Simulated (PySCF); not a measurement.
Core binding energy against partial charge

C3H2ClNS.
Bonds: Cl1–C2, C2–C3 (aromatic), C3–N4 (aromatic), N4–S5 (aromatic), S5–C6 (aromatic), C2–C6 (aromatic). Hydrogens: H7 on C3; H8 on C6.

Binding energies: delta-SCF UKS SCAN, pcX-2 on the ionised atom, pcseg-1 elsewhere, spin-free X2C (PySCF 2.14.0). Charges: PBE0/pcSseg-1 ground-state density, for the ionised atom.

```
atom                          environment  C 1s (eV)  Mulliken (e)  IAO (e)  Hirshfeld (e)  ESP (e)
  C6    aromatic CH next to a ring sulfur     291.48        -0.190   -0.334         -0.086   -0.180
  C3  aromatic CH next to a ring nitrogen     291.84        +0.227   -0.039         -0.005   +0.270
  C2                 aromatic C–Cl carbon     292.35        -0.207   -0.085         -0.019   -0.138
```

Q: Give the correlation coefficient and slope of binding energy on charge for each scheme.

A: IAO: r = 0.72, slope 2.0 eV per e; Hirshfeld: r = 0.70, slope 7.2 eV per e; ESP: r = -0.01, slope 0.0 eV per e; Mulliken: r = -0.13, slope -0.2 eV per e. On 3 points no scheme stands out.

Q: The point-charge model writes a binding energy as kq + V + constant, with V the potential of the other atoms' charges at the site. What does it give with the IAO charges?

A: V = Σ 14.40 eV Å × q/r over all other atoms: +4.05 eV at C6, -1.45 eV at C3, -1.20 eV at C2. Fitting binding energy − V to q gives k = 21.4 eV per e and leaves an rms residual of 0.51 eV, against 0.25 eV for the fit on q alone. The model has no term for differences in relaxation between sites.

Isolated species at its PBE0-D3(BJ)/def2-SVP geometry, gas phase.

Cost: of two timed runs behind this (inputs of 8 atoms), the shorter needed 9.7 s of wall time and the longer 54 s, on one thread (processor not recorded). For example: PBE0/pcSseg-1 NMR shielding, 9.7 s.
